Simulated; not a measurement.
The input, for the program:

```yaml
crystal:
  periodic: [false, false, false]
  atoms:
    - {symbol: P, position_ang: [0.000000, -0.258432, 1.034451]}
    - {symbol: B, position_ang: [0.000000, 1.253643, 0.000000]}
    - {symbol: P, position_ang: [0.000000, -0.258432, -1.034451]}
    - {symbol: H, position_ang: [0.000000, 2.436743, 0.000000]}
basis:
  gaussian: {orbitals: cc-pVDZ}
total_charge: 1
magnetization: {spin_polarized: false, initial_magnetization: 1}
correlation: {method: ccsd_t, electrons: outside_noble_gas}
output: {forces: true}
```

```sh
$ dft run in.yaml --threads 1 --pin off --events-out ev --progress --plain --max-ram 2393MiB
```

Roughly how long does this take on 1 thread of Intel Xeon, shared host, and how much host memory?

12 s wall and 0.2 GiB.

```
559 factors; integrals over basis functions are off by at most 1.1e-3 eV
mean field evaluation 1: about -19221.3887 eV, gradient 1.3e1 eV
mean field evaluation 2: about -19221.4709 eV, gradient 1.3e1 eV
mean field evaluation 4: about -19222.2898 eV, gradient 2.1e0 eV
mean field evaluation 8: about -19222.3155 eV, gradient 1.1e-1 eV
mean field evaluation 16: about -19222.0533 eV, gradient 6.3e0 eV
mean field evaluation 32: about -19221.3675 eV, gradient 9.0e-1 eV
mean field evaluation 64: about -19219.8916 eV, gradient 1.8e1 eV
mean field evaluation 96: about -19221.1502 eV, gradient 6.7e-4 eV
mean field evaluation 128: about -19221.1501 eV, gradient 8.7e-2 eV
mean field evaluation 160: about -19222.3158 eV, gradient 3.0e-2 eV
mean field evaluation 192: about -19218.5013 eV, gradient 3.4e0 eV
mean field -19222.31580138 eV, -706.4070763472 hartree, gradient 1.6e-6 eV, S^2 0.750000; 10 other end points of the search recorded, 0 dependent functions left out
mean field evaluation 224: about -19222.5012 eV, gradient 3.5e-2 eV
mean field evaluation 256: about -19221.5033 eV, gradient 2.0e-4 eV
determinant -19222.31580138 eV, -706.4070763472 hartree, with singles and doubles -19230.99059852 eV, -706.7258692622 hartree
determinant -19221.28751814 eV, -706.3692876350 hartree, with singles and doubles -19229.86878787 eV, -706.6846434809 hartree
determinant -19221.15020538 eV, -706.3642414842 hartree, with singles and doubles -19229.19643427 eV, -706.6599349420 hartree
determinant -19219.15283213 eV, -706.2908393710 hartree, with singles and doubles -19228.09225852 eV, -706.6193572317 hartree
11 core orbitals not correlated: weight in the atoms' cores, before any rotation towards them, 1.000 or more for the frozen orbitals, at most 0.000 for the correlated occupied ones
reference -19222.31580138 eV, -706.4070763472 hartree; 7, 6 occupied and 37, 38 virtual orbitals, 559 factors
second order -7.90025201 eV of doubles, -0.09450951 eV of singles
cycle   1  -8.67449120 eV  change    3.1e-4 eV  update   6.6e-4
cycle   2  -8.67459299 eV  change   -1.0e-4 eV  update   4.4e-4
cycle   3  -8.67438474 eV  change    2.1e-4 eV  update   1.4e-4
cycle   4  -8.67444452 eV  change   -6.0e-5 eV  update   5.1e-5
cycle   5  -8.67451728 eV  change   -7.3e-5 eV  update   1.1e-5
cycle   6  -8.67452930 eV  change   -1.2e-5 eV  update   3.1e-6
cycle   7  -8.67452754 eV  change    1.8e-6 eV  update   8.8e-7
cycle   8  -8.67452724 eV  change    3.0e-7 eV  update   2.4e-7
perturbative correction -0.49582638 eV, -0.0182212833 hartree
the calculation of the forces begins
Total energy: -19231.48615500 eV, -706.7440806266 hartree
Atom 0 at     0.000000    -0.258432     1.034451 Å, force    -0.000000    -1.586095     0.617536 eV/Å
Atom 1 at     0.000000     1.253643     0.000000 Å, force    -0.000000     2.980848    -0.000000 eV/Å
Atom 2 at     0.000000    -0.258432    -1.034451 Å, force     0.000000    -1.586095    -0.617536 eV/Å
Atom 3 at     0.000000     2.436743     0.000000 Å, force     0.000000     0.191342     0.000000 eV/Å
Dipole moment:     0.000000     0.058638    -0.000000 e Å
```

Forces (eV/Å):
```
P    0.000 -1.586  0.618
B    0.000  2.981  0.000
P    0.000 -1.586 -0.618
H    0.000  0.191  0.000
```

For the same geometry and basis UCCSDT(Q) lies 75.0 meV lower.
